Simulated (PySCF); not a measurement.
Lewis adducts of In(Cl)3. Isolated molecules, 0 K electronic values unless said otherwise. One relaxed conformer stands for each flexible species; it need not be the lowest. Strings in code marks are SMILES.

These are B3LYP-D3(BJ)/def2-TZVP // B3LYP-D3(BJ)/def2-SVP (PySCF) values and carry that method's errors. B3LYP has the VWN-RPA correlation part, as in Gaussian. Excitations are Tamm–Dancoff values on a coarser integration grid. The basis has no diffuse functions, so Rydberg states are missing or too high.

| species | S1–T1 gap (TDA) (eV) | dipole moment (D) | HOMO–LUMO gap (eV) | S1 oscillator strength |
|---|---|---|---|---|
| free Lewis acid (`[Cl][In]([Cl])[Cl]`) | 0.33 | 0.00 | 5.58 | (withheld) |
| adduct with NH3 ([In(Cl)3(NH3)]) | 0.30 | 5.89 | 6.11 | 0.000 |
| free base NH3 (`N`) | – | 1.78 | 8.03 | – |
| free base H2O (`O`) | – | (withheld) | 8.96 | – |
| adduct with N(CH3)3 ([In(Cl)3(N(CH3)3)]) | 0.30 | 6.12 | 6.17 | (withheld) |
| free base N(CH3)3 (`CN(C)C`) | 0.19 | 0.42 | 6.70 | (withheld) |
| adduct with O(CH3)2 ([In(Cl)3(O(CH3)2)]) | 0.31 | – | 6.03 | 0.000 |
| free base O(CH3)2 | 0.25 | 1.19 | 8.22 | 0.063 |
| adduct with CH3CN ([In(Cl)3(CH3CN)]) | (withheld) | 9.23 | 6.11 | (withheld) |
| free base CH3CN (`CC#N`) | (withheld) | 4.01 | (withheld) | 0.000 |
| adduct with CH3OH ([In(Cl)3(CH3OH)]) | 0.34 | – | 5.99 | 0.002 |
| free base CH3OH (`CO`) | (withheld) | 1.67 | 8.32 | (withheld) |

Problem. Some entries are withheld; supply them.

Solution. 
- free Lewis acid (`[Cl][In]([Cl])[Cl]`), S1 oscillator strength: 0.000
- free base H2O (`O`), dipole moment (D): 2.10
- adduct with N(CH3)3 ([In(Cl)3(N(CH3)3)]), S1 oscillator strength: 0.000
- free base N(CH3)3 (`CN(C)C`), S1 oscillator strength: 0.048
- adduct with CH3CN ([In(Cl)3(CH3CN)]), S1–T1 gap (TDA) (eV): 0.32
- adduct with CH3CN ([In(Cl)3(CH3CN)]), S1 oscillator strength: 0.000
- free base CH3CN (`CC#N`), S1–T1 gap (TDA) (eV): 1.39
- free base CH3CN (`CC#N`), HOMO–LUMO gap (eV): 9.63
- free base CH3OH (`CO`), S1–T1 gap (TDA) (eV): 0.40
- free base CH3OH (`CO`), S1 oscillator strength: 0.000
